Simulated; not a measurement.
Reaction: C2H4O (SMILES CC=O) → C2H4O (SMILES C1CO1)
Each species at its own B3LYP-D3(BJ)/def2-TZVP minimum.

Total energies in hartree. UHF or UKS for unpaired electrons; spin-orbit terms are left out. Cores are frozen in correlated methods. No relativity.

```tsv
species	HF/cc-pVTZ	CCSD(T)/cc-pVTZ	HF/cc-pVQZ	CCSD(T)/cc-pVQZ	CCSD(T)/cc-pVDZ	CCSDT(Q)/cc-pVDZ
1: C2H4O (acetaldehyde, SMILES CC=O)	-152.97485	-153.58619	-152.98627	-153.63326	-153.42847	-153.43043
2: C2H4O (SMILES C1CO1)	-152.92582	-153.54365	-152.93709	-153.59103	-153.38090	-153.38268
```

Problem. Work out the isomerisation energy (enthalpy at 298 K, B3LYP-D3(BJ) rigid-rotor harmonic-oscillator terms) in kcal/mol: take Hartree-Fock from cc-pVQZ, extrapolate the CCSD(T) correlation energy as X^-3 (X = 3, 4), and add CCSDT(Q) - CCSD(T) in cc-pVDZ. The further terms named in the bracket sum to +0.00127 hartree. 1 hartree = 627.51 kcal/mol.

Solution. 
Species 1: correlation (64·(-0.64699) - 27·(-0.61134))/37 = -0.67300; step -0.00196; E1 = -152.98627 + (-0.67300) + (-0.00196) = -153.66123
Species 2: correlation (64·(-0.65394) - 27·(-0.61783))/37 = -0.68029; step -0.00178; E2 = -152.93709 + (-0.68029) + (-0.00178) = -153.61916
-1·E1 +1·E2 +0.00127 = 0.04334 hartree = 27.2 kcal/mol. From measured enthalpies of formation at 298 K: 26.9 kcal/mol (Active Thermochemical Tables 1.112 (ions: stationary electron), as tabulated in the package chemicals). The calculations leave out spin-orbit terms. The composite differs from it by +0.3 kcal/mol; core, relativistic and spin-orbit terms are not in it.
